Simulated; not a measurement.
The input, for the program:

```yaml
crystal:
  periodic: [false, false, false]
  atoms:
    - {symbol: Ta, position_ang: [0.000000, 0.000000, 0.000000]}
    - {symbol: C, position_ang: [0.000000, 0.000000, 1.764200]}
basis:
  gaussian: {orbitals: def2-SVP, fitting: {mean_field: def2-universal-jkfit}}
total_charge: 1
magnetization: {spin_polarized: true, initial_magnetization: 2}
correlation: {method: bccd, electrons: outside_noble_gas}
scf: {lower_state_search: off}
```

```sh
$ dft run in.yaml --threads 1 --pin off --events-out ev --progress --plain --max-ram 2393MiB
```

Output:

```
these checks for a lower state are left out or cut short: stability, starts, cluster_reference, orbital_swaps, neighbouring_geometries, increment
302 factors; integrals over basis functions are off by at most 8.8e-2 eV
mean field evaluation 1: about -2537.7613 eV, gradient 4.8e1 eV
mean field evaluation 2: about -2524.9505 eV, gradient 6.7e1 eV
mean field evaluation 4: about -2550.3707 eV, gradient 1.4e0 eV
mean field evaluation 8: about -2550.4504 eV, gradient 5.9e-1 eV
mean field evaluation 16: about -2550.7116 eV, gradient 6.9e-7 eV
mean field -2550.71158331 eV, -93.7369217523 hartree, gradient 6.9e-7 eV, S^2 2.687228; 0 other end points of the search recorded, 0 dependent functions left out
5 core orbitals not correlated: weight in the atoms' cores, before any rotation towards them, 0.989 or more for the frozen orbitals, at most 0.006 for the correlated occupied ones
reference -2550.71158331 eV, -93.7369217523 hartree; 5, 3 occupied and 36, 38 virtual orbitals, 302 factors
second order -4.51573627 eV of doubles, -0.00000000 eV of singles
cycle   1  -4.72686569 eV  change   -2.1e-1 eV  update   1.4e-1
cycle   2  -5.20822939 eV  change   -4.8e-1 eV  update   7.9e-2
cycle   3  -5.61355681 eV  change   -4.1e-1 eV  update   7.0e-2
cycle   4  -5.63616849 eV  change   -2.3e-2 eV  update   4.5e-2
cycle   5  -5.45561326 eV  change    1.8e-1 eV  update   3.1e-2
cycle   6  -5.60361452 eV  change   -1.5e-1 eV  update   1.2e-2
cycle   7  -5.50843460 eV  change    9.5e-2 eV  update   8.5e-3
cycle   8  -5.52356762 eV  change   -1.5e-2 eV  update   2.9e-3
cycle   9  -5.51722152 eV  change    6.3e-3 eV  update   1.3e-3
cycle  10  -5.51717412 eV  change    4.7e-5 eV  update   6.0e-4
cycle  11  -5.51796541 eV  change   -7.9e-4 eV  update   3.0e-4
cycle  12  -5.51848143 eV  change   -5.2e-4 eV  update   1.4e-4
cycle  13  -5.51869721 eV  change   -2.2e-4 eV  update   5.0e-5
cycle  14  -5.51872477 eV  change   -2.8e-5 eV  update   2.3e-5
cycle  15  -5.51872979 eV  change   -5.0e-6 eV  update   1.3e-5
cycle  16  -5.51873249 eV  change   -2.7e-6 eV  update   8.0e-6
cycle  17  -5.51873522 eV  change   -2.7e-6 eV  update   4.1e-6
Total energy: -2556.23031853 eV, -93.9397315309 hartree
Checks for a lower state left out: stability, starts, cluster_reference, orbital_swaps, neighbouring_geometries, increment
```

Ran on 1 thread of Arm Neoverse V1, shared host: 0.92 s wall, 0.15 GiB peak host memory.
